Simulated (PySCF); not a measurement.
# Broadened absorption spectrum of [C4H6Cl]+

Compound: C4H6Cl (charge +1).
SMILES: `C=C[CH+]CCl`

Computed, not measured: TDDFT wB97X-D/def2-SVPD, vertical, gas phase, core orbitals frozen in the response (PySCF). The structure is a single PBE0-D3(BJ)/def2-SVP conformer in the gas phase; no vibrational or solvent corrections. Torsions of this conformer, `[CH2:1]=[CH:2][CH+:3][CH2:4][Cl:5]`: C1–C2–C3–C4 179°, C2–C3–C4–Cl5 97°.

Each state is given a Gaussian of 0.5 eV full width at half maximum, with ε(max) = 2.175×10⁸ f / Δν̃ (Δν̃ the width in cm⁻¹). The width is an assumption, not a result. The curve ends short of the highest state used, and states not computed would add to its high-energy end.

```json
{"E (eV)": "3.31", "ε (L mol⁻¹ cm⁻¹)": "1"}
{"E (eV)": "3.52", "ε (L mol⁻¹ cm⁻¹)": "19"}
{"E (eV)": "3.72", "ε (L mol⁻¹ cm⁻¹)": "153"}
{"E (eV)": "3.93", "ε (L mol⁻¹ cm⁻¹)": "912"}
{"E (eV)": "4.13", "ε (L mol⁻¹ cm⁻¹)": "4365"}
{"E (eV)": "4.34", "ε (L mol⁻¹ cm⁻¹)": "12687"}
{"E (eV)": "4.54", "ε (L mol⁻¹ cm⁻¹)": "15209"}
{"E (eV)": "4.75", "ε (L mol⁻¹ cm⁻¹)": "7168"}
{"E (eV)": "4.95", "ε (L mol⁻¹ cm⁻¹)": "1466"}
{"E (eV)": "5.16", "ε (L mol⁻¹ cm⁻¹)": "792"}
{"E (eV)": "5.36", "ε (L mol⁻¹ cm⁻¹)": "3632"}
{"E (eV)": "5.57", "ε (L mol⁻¹ cm⁻¹)": "9476"}
{"E (eV)": "5.77", "ε (L mol⁻¹ cm⁻¹)": "11122"}
{"E (eV)": "5.98", "ε (L mol⁻¹ cm⁻¹)": "5778"}
{"E (eV)": "6.18", "ε (L mol⁻¹ cm⁻¹)": "1639"}
{"E (eV)": "6.39", "ε (L mol⁻¹ cm⁻¹)": "508"}
{"E (eV)": "6.59", "ε (L mol⁻¹ cm⁻¹)": "225"}
{"E (eV)": "6.80", "ε (L mol⁻¹ cm⁻¹)": "168"}
{"E (eV)": "7.00", "ε (L mol⁻¹ cm⁻¹)": "160"}
{"E (eV)": "7.21", "ε (L mol⁻¹ cm⁻¹)": "224"}
{"E (eV)": "7.41", "ε (L mol⁻¹ cm⁻¹)": "637"}
{"E (eV)": "7.62", "ε (L mol⁻¹ cm⁻¹)": "1404"}
{"E (eV)": "7.82", "ε (L mol⁻¹ cm⁻¹)": "2678"}
{"E (eV)": "8.03", "ε (L mol⁻¹ cm⁻¹)": "3828"}
```

(1) Where are the band maxima, and which computed states make them?

(2) Coming from long wavelengths, where does ε first pass 100 L mol⁻¹ cm⁻¹?

(3) On this curve, what absorbance would a 10⁻³ mol/L sample give at 193 nm over a 1 cm path?

Results:

(1) 277 nm (4.48 eV), ε about 16000, made up of S2 (100%); 217 nm (5.71 eV), ε about 11000, made up of S3 (22%) and S4 (78%); 181 nm (6.87 eV), ε about 170, made up of S6 (91%) (hardly more than a shoulder) (ε in L mol⁻¹ cm⁻¹; maxima over ε = 5, shares over 10%). At its high-energy end, 8.03 eV, the curve is still rising (ε about 3800, from S9). The states used: S1 4.06 eV (f 0.0087); S2 4.48 eV (f 0.291); S3 5.57 eV (f 0.060); S4 5.75 eV (f 0.168); S5 6.29 eV (f 0.0081); S6 6.90 eV (f 0.0029); S7 7.51 eV (f 0.0048); S8 7.65 eV (f 0.013); S9 8.04 eV (f 0.067); S10 8.63 eV (f 0.049).

(2) At about 337 nm (3.68 eV), 0.38 eV below S1.

(3) 193 nm is 6.424 eV, where ε is about 440 L mol⁻¹ cm⁻¹, so A = ε c l ≈ 0.44 (Beer–Lambert, with the gas-phase spectrum and the assumed width).

All these states lie below the vertical ionisation energy of 16.02 eV (ΔSCF).

Cost: the TDDFT wB97X-D/def2-SVPD run behind this (11 atoms in its input) took 61 s of wall time on one thread (processor not recorded).
